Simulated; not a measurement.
# Relaxing Ti3Ga

Level of theory: DFT PBE, scalar-relativistic, plane waves, PAW. Cutoff 420 eV, Γ-centred k mesh, Gaussian smearing, no spin polarisation in the final step.

The start puts Ti3Ga on the Li3N structure type (P6/mmm, No. 191), with Ga in place of N, Ti in place of Li, at a guessed volume.

```xyz
4
Lattice="4.1757 0.0000 0.0000 -2.0879 3.6163 0.0000 0.0000 0.0000 4.4070" Properties=species:S:1:pos:R:3 pbc="T T T"
Ti    0.0000    0.0000    2.2035
Ti    0.0000    2.4108    0.0000
Ti    2.0879    1.2054    0.0000
Ga    0.0000    0.0000    0.0000
```

Cell and atoms relax at zero pressure; the relaxation can't lower the symmetry of the start. After a coarse first stage the cell is made exact in the group found at 0.06 Å.

Formation energies are uncorrected and refer to the elements' standard structures at the same level.

**Question.** Describe the relaxed structure.

**Answer.** It keeps P6/mmm (No. 191). The result has the Li3N structure. Conventional cell: a = 4.522 Å, c = 4.852 Å. Around Ti on Wyckoff site b (1 atom of the primitive cell) lie 2 Ga at 2.43 Å; Ti on Wyckoff site c (2 atoms of the primitive cell) has 3 Ga at 2.61 Å and 3 Ti at 2.61 Å; around Ga lie 2 Ti at 2.43 Å and 6 Ti at 2.61 Å.

```xyz
4
Lattice="4.5219 0.0000 0.0000 -2.2610 3.9161 0.0000 0.0000 0.0000 4.8521" Properties=species:S:1:pos:R:3 pbc="T T T"
Ti    0.0000    0.0000    2.4261
Ti    0.0000    2.6107    0.0000
Ti    2.2610    1.3054    0.0000
Ga    0.0000    0.0000    0.0000
```

**Question.** What are its volume, energy, density and gap?

**Answer.** The volume per atom is 21.48 Å³, the density is 4.12 g/cm³ and the energy over the elements is 0.65 eV/atom. The gap on the 12×12×10 mesh is 0 eV (a metal).

The final run used a 12×12×10 mesh on its 4-atom cell and 0.10 eV smearing. The k mesh leaves about 4 meV/atom of noise in metals. Symmetry constrained the relaxation, so the result can be a saddle point.

Cost: 3 runs of about 1.4 core-minutes in all, on Arm Neoverse V2 (shared hosts).